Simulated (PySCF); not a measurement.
Ranking problems on computed properties.

Species are written as SMILES; each is one conformer at its optimised geometry, gas phase, non-relativistic unless stated; the electronic structure was computed with PySCF and density fitting.

The conformers computed, where there is a choice (atom-mapped SMILES and torsion angles):
- `[CH3:1][O:2][C@H:3]1[CH:4][CH2:5]1`: C1–O2–C3–C4 87°
- `[CH2:1]=[CH:2][O:3][CH:4][CH3:5]`: C1–C2–O3–C4 -179°, C2–O3–C4–C5 -173°
- `[CH2:1]=[CH:2][CH2:3][C:4]([CH3:5])([CH3:6])[GeH:7]1[CH2:8][CH2:9][CH2:10]1`: C1–C2–C3–C4 112°, C2–C3–C4–C5 -62°, C3–C4–Ge7–C8 65°
- `[CH2:1][CH2:2][O:3][CH:4]=[CH2:5]`: C1–C2–O3–C4 180°, C2–O3–C4–C5 0°
- `[CH2:1]=[CH:2][C@H:3]([CH3:4])[O-:5]`: C1–C2–C3–C4 -117°

The conformers of `C=C(C)[C@H]1C[CH2][Ge@H]([CH3])[CH2]C1`, `C/C=C(/C)[C@@H]1[GeH2][CH2]C[C@H]1C`, `CC1=C[C@@H](C(C)C)[Ge@H]([CH3])[CH2]1`, `CC1=C[C@@H](C(C)C)[Ge@@H]([CH3])[CH2]1` and `C[C@@H]1C[C@H]1[C@@H]1CCC[CH2][GeH2]1` aren't listed.

**Question.** Rank by smallest rotational constant, highest first (PBE0-D3(BJ)/def2-SVP).
A. `[CH2]COC=C` [radical]
B. `CO[C@H]1[CH]C1` [radical]
C. `C=CC[C](C)(C)[GeH]1[CH2]C[CH2]1`
D. `C=CO[CH]C` [radical]
E. `[Li][Li]`
F. `C=C[C@H](C)[O-]`
G. `C/C=C(/C)[O-]`

**Answer.** E (18.460 GHz), B (3.230 GHz), F (2.901 GHz), G (2.772 GHz), A (2.575 GHz), D (2.241 GHz), C (0.600 GHz).

**Question.** Rank by HOMO–LUMO gap, highest first (B97-2/pcSseg-1 at PBE0-D3(BJ)/def2-SVP geometries).
A. `CC1=C[C@@H](C(C)C)[Ge@@H]([CH3])[CH2]1`
B. `C[C@@H]1C[C@H]1[C@@H]1CCC[CH2][GeH2]1`
C. `CC1=C[C@@H](C(C)C)[Ge@H]([CH3])[CH2]1`
D. `C/C=C(/C)[C@@H]1[GeH2][CH2]C[C@H]1C`
E. `C=C(C)[C@H]1C[CH2][Ge@H]([CH3])[CH2]C1`

**Answer.** B (8.02 eV), E (7.24 eV), C (6.98 eV), A (6.87 eV), D (6.46 eV).

**Question.** Rank by HOMO energy, highest first (B97-2/pcSseg-1 at PBE0-D3(BJ)/def2-SVP geometries).
A. `C[C@@H]1C[C@H]1[C@@H]1CCC[CH2][GeH2]1`
B. `C/C=C(/C)[C@@H]1[GeH2][CH2]C[C@H]1C`
C. `C=CC[C](C)(C)[GeH]1[CH2]C[CH2]1`
D. `CC1=C[C@@H](C(C)C)[Ge@H]([CH3])[CH2]1`

**Answer.** B (-5.99 eV), D (-6.42 eV), A (-6.83 eV), C (-6.98 eV).

**Question.** By how much do the two ends of that ranking differ?

**Answer.** By 0.99 eV, between `C/C=C(/C)[C@@H]1[GeH2][CH2]C[C@H]1C` and `C=CC[C](C)(C)[GeH]1[CH2]C[CH2]1`.

Wall times: PBE0-D3(BJ)/def2-SVP geometry optimisation (7 runs, 2 to 28 atoms), 0.7 s to 16 min each; B97-2/pcSseg-1 NMR shielding (6 runs, 28 atoms), 3 to 4.4 min each. They ran on one thread of AMD EPYC or Intel Xeon at 2.5 GHz (where recorded). Each time covers all that its run computed. Some hosts were shared with other jobs.
